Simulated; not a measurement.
```yaml
crystal:
  periodic: [false, false, false]
  atoms:
    - {symbol: C, position_ang: [-0.561302, 1.364292, -0.009323]}
    - {symbol: C, position_ang: [-1.082587, 0.145643, 0.031214]}
    - {symbol: C, position_ang: [0.415771, -1.010558, 0.006915]}
    - {symbol: C, position_ang: [1.461524, -0.196623, -0.042114]}
    - {symbol: C, position_ang: [-0.900219, -1.167666, 0.051409]}
    - {symbol: C, position_ang: [0.666813, 0.864912, -0.038101]}
basis:
  gaussian: {orbitals: 6-31G}
hamiltonian: {xc: {name: rPW86-PBE}, dispersion: d3bjatm}
scf: {omitted_lower_state_checks: [starts]}
```

```sh
$ dft run in.yaml --threads 2 --pin off --events-out ev --progress --plain --max-ram 4352MiB
```

Output, abridged:

```
Functional definition: rPW86-PBE
762 factors; integrals over basis functions are off by at most 1.7e-4 eV
mean field evaluation 1: about -6219.1007 eV, gradient 3.8e1 eV
mean field evaluation 2: about -6213.9673 eV, gradient 5.8e1 eV
mean field evaluation 4: about -6223.1628 eV, gradient 9.8e-1 eV
mean field evaluation 8: about -6223.1623 eV, gradient 3.7e-2 eV
mean field -6223.16227338 eV, -228.6969953358 hartree, gradient 8.0e-5 eV, S^2 0.000000; 0 other end points of the search recorded, 0 dependent functions left out
reference -6223.16233630 eV, -228.6969976481 hartree; 18, 18 occupied and 36, 36 virtual orbitals, 762 factors
Total energy: -6223.32043851 eV, -228.7028077971 hartree
Checks for a lower state left out: starts
```

It took 1.4 s on 2 threads of Arm Neoverse V1 on a shared host.
